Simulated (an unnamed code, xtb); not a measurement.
Constitutional and geometric isomers with formula C4H8. Isolated molecules, 0 K electronic values unless said otherwise. One relaxed conformer stands for each flexible species; it need not be the lowest. Strings in code marks are SMILES.

Quantity: electronic energy of isomers of C4H8 relative to `C=C(C)C`, in kJ/mol.

Level 1: frozen-core MP2/cc-pVTZ // CAM-B3LYP-D3(BJ)/def2-TZVP (unnamed code)
Level 2: HF/cc-pVTZ // CAM-B3LYP-D3(BJ)/def2-TZVP (unnamed code)
Level 3: GFN2-xTB (xtb)

```json
[
 {"species": "`CC1CC1`", "level 1": "28.57", "level 2": "46.0", "level 3": "(withheld)"},
 {"species": "`C/C=C/C`", "level 1": "5.65", "level 2": "1.90", "level 3": "2.89"},
 {"species": "`C=CCC` (C–C–C–C torsion 120°)", "level 1": "16.35", "level 2": "11.84", "level 3": "19.55"},
 {"species": "`C/C=C\\C`", "level 1": "(withheld)", "level 2": "(withheld)", "level 3": "9.29"},
 {"species": "`C1CCC1`", "level 1": "30.63", "level 2": "48.3", "level 3": "-26.73"}
]
```

Task: Fill in the missing entries.

Result: 
- `CC1CC1`, level 3: -5.65
- `C/C=C\C`, level 1: 10.26
- `C/C=C\C`, level 2: 8.69
